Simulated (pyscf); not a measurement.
`[OH][Zn][OH]` + `[SH2]` → `[OH2]` + `[OH][Zn][SH]`, a four-centre exchange (singlet surface; O–Zn, H–S broken, H–O, S–Zn formed). PySCF, gas phase, ωB97X-D3(BJ)/def2-SVP geometries. Energies in kJ/mol from the separated reactants.

Small-basis levels: PySCF, no dispersion term, spherical d functions. 

### Question
In single points SVWN5/6-31G*+LANL2DZ puts the saddle at -95.1 kJ/mol and the reaction energy at -41.9 kJ/mol. Should these be trusted to within a few kcal/mol? Compare with ωB97M-D3(BJ)/def2-TZVP.

### Answer
ωB97M-D3(BJ)/def2-TZVP gives ΔE‡ = -11.1 kJ/mol and ΔE = -58.7 kJ/mol. SVWN5/6-31G*+LANL2DZ lies 84.0 kJ/mol under it in the barrier and 16.8 kJ/mol over it in the reaction energy, so on this step it does not hold to within 12.6 kJ/mol. ωB97M-D3(BJ)/def2-TZVP has limits of its own. On the reactant side the descent ends in an adduct with a S–Zn contact, 43.6 kJ/mol under the separated species and 21.0 kJ/mol under the saddle at ωB97X-D3(BJ)/def2-TZVP. On the product side the descent ends in an adduct with a O–Zn contact (not fully relaxed), 64.6 kJ/mol under the separated products and 107.5 kJ/mol under the saddle at ωB97X-D3(BJ)/def2-TZVP. At ωB97M-D3(BJ) the saddle lies under the separated reactants, which points to a path from their complex (located at ωB97X-D3(BJ) alone). What is counted as formed (S–Zn) is already present as a longer contact in the reactant adduct; forming that adduct is a step of its own. What is counted as broken (O–Zn) persists as a longer contact in the product adduct; parting that adduct is a step of its own. At ωB97X-D3(BJ)/def2-TZVP the barrier from the zero used here is -22.6 kJ/mol. This is the saddle that the search found; another between the same sides may lie lower. In the def2 sets elements up to Kr have no core potential.
